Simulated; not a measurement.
Rock-salt MgSe was calculated with dielectric-dependent PBE hybrid (plane waves, PAW).

Numerical settings: plane-wave cutoff 460 eV, 8×8×8 k mesh, Fermi–Dirac smearing 0.01 eV, scalar-relativistic PAW data made under PBE.

Cell (measured lattice):

```cif
data_MgSe
_chemical_formula_sum 'Mg1 Se1'
_space_group_name_H-M_alt 'P 1'
_space_group_IT_number 1
_cell_length_a 3.86080
_cell_length_b 3.86080
_cell_length_c 3.86080
_cell_angle_alpha 60.000
_cell_angle_beta 60.000
_cell_angle_gamma 60.000
loop_
_space_group_symop_operation_xyz
  'x, y, z'
loop_
_atom_site_label
_atom_site_type_symbol
_atom_site_fract_x
_atom_site_fract_y
_atom_site_fract_z
_atom_site_occupancy
Mg1 Mg 0.00000 0.00000 0.00000 1
Se1 Se 0.50000 0.50000 0.50000 1
```

Question: What does this level give for the band gap, smallest direct gap on the k points sampled and width of the whole s-p valence band?

Answer: 
- band gap = 2.74 eV (on the SCF k mesh) (indirect)
- smallest direct gap on the k points sampled = 3.56 eV
- width of the whole s-p valence band = 13.71 eV

Note: cell and atoms aren't relaxed at this level (pressure 0.8 GPa).

Spin–orbit coupling is not included.

Static lattice: no zero-point or thermal effects.

Cost on a shared machine: around 2.2 core-minutes (rough).
